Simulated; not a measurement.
A run for the program: U-CCSD(T)/cc-pVDZ on C2H4 (SMILES C=C), 2S+1 = 1, a spin state set in the input, which need not be the lowest.

Input:
```yaml
crystal:
  periodic: [false, false, false]
  atoms:
    - {symbol: C, position_ang: [-0.66203009, -0.00497945, -0.01848744]}
    - {symbol: C, position_ang: [0.66203009, 0.00497945, 0.01848744]}
    - {symbol: H, position_ang: [-1.23918624, 0.91176517, -0.00780313]}
    - {symbol: H, position_ang: [-1.22384631, -0.93029085, -0.06097800]}
    - {symbol: H, position_ang: [1.23918624, -0.91176517, 0.00780313]}
    - {symbol: H, position_ang: [1.22384631, 0.93029085, 0.06097800]}
basis:
  gaussian:
    orbitals: cc-pVDZ
correlation: {method: ccsd_t, electrons: outside_noble_gas}
scf: {omitted_lower_state_checks: [cluster_reference]}
magnetization: {spin_polarized: true, initial_magnetization: 0}
```

The head of its log:

```
WARN dft: RAYON_NUM_THREADS=1 ignored (pool sized by the plan → 1); use --threads N
Functional definition: HF
these checks for a lower state are left out or cut short: cluster_reference
integrals: 0.02 GiB planned
434 factors; integrals over basis functions are off by at most 8.7e-4 eV
mean field: 0.08 GiB planned
mean field evaluation 1: about -2122.3798 eV, gradient 1.4e1 eV
mean field evaluation 2: about -2122.3810 eV, gradient 1.4e1 eV
mean field evaluation 4: about -2123.5705 eV, gradient 1.2e0 eV
mean field evaluation 8: about -2123.5805 eV, gradient 1.6e-6 eV
mean field evaluation 16: about -2122.3880 eV, gradient 6.4e0 eV
mean field -2123.58047310 eV, -78.0401429718 hartree, gradient 2.3e-6 eV, S^2 0.000000; 2 other end points of the search recorded, 0 dependent functions left out
2 core orbitals not correlated
reference -2123.58047310 eV, -78.0401429718 hartree; 6, 6 occupied and 40, 40 virtual orbitals, 434 factors
```

What total energy does the run end on?

-78.3543 hartree (reference determinant -78.0401, T1 diagnostic 0.010).
